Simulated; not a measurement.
Name a neutral molecule of C, O and H with HOMO energy (PBE/def2-TZVPP) between -6.30 and -6.00 eV and size of the dipole moment (PBE/def2-TZVPP) between 1.10 and 1.40 D (PBE0-D4/def2-TZVP geometry).

`CCC(C)(C)O` (-6.09 eV, 1.36 D); `OCc1ccccc1` (-6.03 eV, 1.34 D). Other molecules can fit too; these were computed, each in one conformer that needn't be the lowest.

Wall-clock time of a run on species here: PBE0-D4/def2-TZVP vibrational analysis, 9 min. It ran on one NVIDIA H100 GPU, with 2 threads of AMD EPYC 7R13. Shared host and GPU; development build.
